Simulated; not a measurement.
The input, for the program:

```yaml
crystal:
  periodic: [false, false, false]
  atoms:
    - {symbol: H, position_ang: [-2.740287, 0.000000, -0.000002]}
    - {symbol: H, position_ang: [-1.440287, 0.000000, -0.000001]}
    - {symbol: Si, position_ang: [0.091713, 0.000000, 0.000000]}
    - {symbol: H, position_ang: [0.541687, -1.416253, 0.000001]}
    - {symbol: H, position_ang: [0.541687, 0.708126, -1.226511]}
    - {symbol: H, position_ang: [0.541686, 0.708127, 1.226511]}
basis:
  gaussian: {orbitals: cc-pVDZ}
magnetization: {spin_polarized: false, initial_magnetization: 1}
correlation: {method: ccsd, electrons: all}
scf: {lower_state_search: off}
output: {forces: true}
```

```sh
$ dft run in.yaml --threads 1 --pin off --events-out ev --progress --plain --max-ram 2393MiB
```

Log:

```
these checks for a lower state are left out or cut short: starts, cluster_reference, orbital_swaps, neighbouring_geometries, increment
399 factors; integrals over basis functions are off by at most 1.2e-3 eV
mean field evaluation 1: about -7936.9882 eV, gradient 1.0e1 eV
mean field evaluation 2: about -7937.0078 eV, gradient 1.0e1 eV
mean field evaluation 4: about -7938.1285 eV, gradient 1.1e0 eV
mean field evaluation 8: about -7938.1509 eV, gradient 8.6e-5 eV
mean field -7938.15085655 eV, -291.7216633063 hartree, gradient 2.0e-6 eV, S^2 0.750000; 0 other end points of the search recorded, 0 dependent functions left out
reference -7938.15085655 eV, -291.7216633063 hartree; 10, 9 occupied and 33, 34 virtual orbitals, 399 factors
second order -3.53322400 eV of doubles, -0.03831093 eV of singles
cycle   1  -4.21546502 eV  change   -6.4e-1 eV  update   5.9e-2
cycle   2  -4.45846438 eV  change   -2.4e-1 eV  update   2.3e-2
cycle   3  -4.46935374 eV  change   -1.1e-2 eV  update   8.6e-3
cycle   4  -4.47063218 eV  change   -1.3e-3 eV  update   3.5e-3
cycle   5  -4.47100193 eV  change   -3.7e-4 eV  update   1.4e-3
cycle   6  -4.47132378 eV  change   -3.2e-4 eV  update   4.3e-4
cycle   7  -4.47157540 eV  change   -2.5e-4 eV  update   1.1e-4
cycle   8  -4.47157531 eV  change    9.1e-8 eV  update   4.2e-5
cycle   9  -4.47156014 eV  change    1.5e-5 eV  update   1.5e-5
cycle  10  -4.47156514 eV  change   -5.0e-6 eV  update   5.9e-6
the calculation of the forces begins
Total energy: -7942.62242169 eV, -291.8859902943 hartree
Atom 0 at    -2.740287     0.000000    -0.000002 Å, force    -0.353691     0.000000    -0.000000 eV/Å
Atom 1 at    -1.440287     0.000000    -0.000001 Å, force     0.128288    -0.000001     0.000000 eV/Å
Atom 2 at     0.091713     0.000000     0.000000 Å, force    -0.115704    -0.000003    -0.000000 eV/Å
Atom 3 at     0.541687    -1.416253     0.000001 Å, force     0.113701    -0.022222     0.000000 eV/Å
Atom 4 at     0.541687     0.708126    -1.226511 Å, force     0.113703     0.011113    -0.019248 eV/Å
Atom 5 at     0.541686     0.708127     1.226511 Å, force     0.113703     0.011113     0.019248 eV/Å
Dipole moment:     0.130305     0.000000     0.000000 e Å
Checks for a lower state left out: starts, cluster_reference, orbital_swaps, neighbouring_geometries, increment
```

Forces (eV/Å):
```
H   -0.354  0.000  0.000
H    0.128  0.000  0.000
Si  -0.116  0.000  0.000
H    0.114 -0.022  0.000
H    0.114  0.011 -0.019
H    0.114  0.011  0.019
```

Ran on 1 thread of Arm Neoverse V1, shared host: 3.7 s wall, 0.17 GiB peak host memory.
